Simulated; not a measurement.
A made-up structure of C$_{3}$H$_{4}$N (charge +1), singlet:

```
8
angstrom
C 0.7863 1.9582 -0.7279
C 0.6085 0.8123 -0.2804
N 0.5844 -0.3410 0.1821
C -0.5439 -1.1331 0.4145
H 0.8962 2.9530 -1.1198
H 1.4546 1.1465 -0.5930
H -1.5072 -0.6934 0.1643
H -0.4720 -1.4625 1.4689
```

It is relaxed with PBE-D4/def2-SVP and then PBE0-D4/def2-TZVP. Atoms count as bonded within 1.22 times the sum of their covalent radii (H–H: 0.88 Å). The end point is not checked to be a true minimum.

(1) Does its bonding change? (A judgement: the text doesn't fix the answer.)

Results:

(1) The calculation gives: Yes. Formed: none; broken: C2–H6.

Where it ends: The first stage lowers the energy by 5.59 eV in 13 steps. It ends as C₃H₄N ([CH2][C][N][CH2]), total charge +1:
C1  (1.226, 1.838, -0.755)
C2  (0.536, 0.849, -0.276)
N3  (-0.104, -0.067, 0.167)
C4  (-0.772, -1.025, 0.630)
H5  (0.723, 2.673, -1.236)
H6  (2.310, 1.836, -0.676)
H7  (-1.857, -1.009, 0.545)
H8  (-0.256, -1.854, 1.110)
(Å)

Labels in which every atom is bracketed show which atoms are joined, not bond orders.

For scale, one of the runs: PBE0-D4/def2-TZVP relaxation, 148 basis functions, launched by `dft run in.yaml --threads 2 --pin off --events-out ev --progress --plain --max-ram 4352MiB`. The run took about 27 s on 2 CPU threads of an Arm Neoverse V2 (shared host).
